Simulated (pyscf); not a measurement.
**Four-centre exchange: `[GaH2][AsH2]` + `[OH2]` → `[OH][GaH][AsH2]` + `[H][H]`**

Gas phase, singlet surface, charge 0. Bonds broken: Ga2–H5, O7–H8. Bonds formed: Ga2–O7, H5–H8. Single points on ωB97X-D3(BJ)/def2-SVP structures (PySCF, gas phase).

Transition state (Å):

```xyz
9

As     1.0964     0.9423    -1.0080
Ga     0.0388    -0.0050     0.9096
H      1.4134     2.2254    -0.2543
H     -0.2300     1.4727    -1.5227
H     -0.7308    -1.6047     0.3736
H      0.5978    -0.2147     2.3538
O     -1.9169     0.2001     0.8958
H     -1.4948    -1.0017     0.5804
H     -2.3562     0.2412     1.7557
```

One imaginary mode, 1304i cm⁻¹; descent along it reached the two sides named, in the forms told below.

```tsv
bond	change	reactant side (Å)	saddle	product side
Ga2–H5	breaks	1.579	1.854	2.8
O7–H8	breaks	0.967	1.312	2.8
Ga2–O7	forms	2.188	1.966	1.793
H5–H8	forms	2.8	0.995	0.761
```

Electronic energies relative to the separated reactants (kcal/mol):

| level | barrier | reaction energy | reverse barrier |
|---|---|---|---|
| ωB97X-D3(BJ)/def2-TZVP | 10.0 | -13.0 | 23.0 |
| PBE/def2-TZVP | 6.6 | -12.6 | 19.2 |
| r²SCAN/def2-TZVP | 6.1 | -14.1 | 20.2 |
| B3LYP-D3(BJ)/def2-TZVP | 10.0 | -13.1 | 23.1 |
| PBE0-D3(BJ)/def2-TZVP | 8.6 | -11.2 | 19.8 |
| M06-2X/def2-TZVP | 7.7 | -16.4 | 24.0 |
| ωB97M-D3(BJ)/def2-TZVP | 11.4 | -11.6 | 23.0 |
| HF/def2-TZVP | 25.3 | -9.1 | 34.4 |

With ωB97M-D3(BJ)/def2-TZVP energies and thermal terms (ideal gas, 1 atm, RRHO with modes under 100 cm⁻¹ raised to 100, one conformer, R ln 2 for rigid chiral ones), in kcal/mol:

| T (K) | ΔH‡ | ΔG‡ | ΔH | ΔG |
|---|---|---|---|---|
| 298 | 10.0 | 20.6 | -13.7 | -11.8 |
| 600 | 10.0 | 31.5 | -12.7 | -10.2 |
| 900 | 10.7 | 42.1 | -11.9 | -9.2 |
| 1200 | 11.5 | 52.4 | -11.2 | -8.4 |

On the reactant side the descent ends in an adduct with a Ga–O contact, 15.0 kcal/mol under the separated species and 25.0 kcal/mol under the saddle at ωB97X-D3(BJ)/def2-TZVP. What is counted as formed (Ga–O) is already present as a longer contact in the reactant adduct; forming that adduct is a step of its own. At the saddle there is also a short Ga–H contact that neither side keeps. This is the saddle that the search found; another between the same sides may lie lower. Elements up to Kr have no core potential and no relativistic terms here.
